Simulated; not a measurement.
# Zinc-blende CuCl: smallest direct gap on the k points sampled by level of theory

No measured value is used here.

| level (code) | value (eV) |
|---|---|
| LDA | … |
| BLYP | 0.63 |
| PBE | 0.54 |
| PBEsol | … |
| RPBE | … |
| B3LYP (VWN-RPA form) | 2.66 |
| HSE06 | 2.37 |
| PBE0 | 3.08 |
| Hartree–Fock | 11.06 |

Problem. Complete the blanks.

Solution. 
- LDA, value (eV): 0.39
- PBEsol, value (eV): 0.42
- RPBE, value (eV): 0.68

Computed values are for a static lattice.  Values are at the measured cell. Cutoffs and k meshes differ between the levels. The program's density-functional and Hartree–Fock values are scalar-relativistic unless marked +SOC, with PAW data made under PBE.
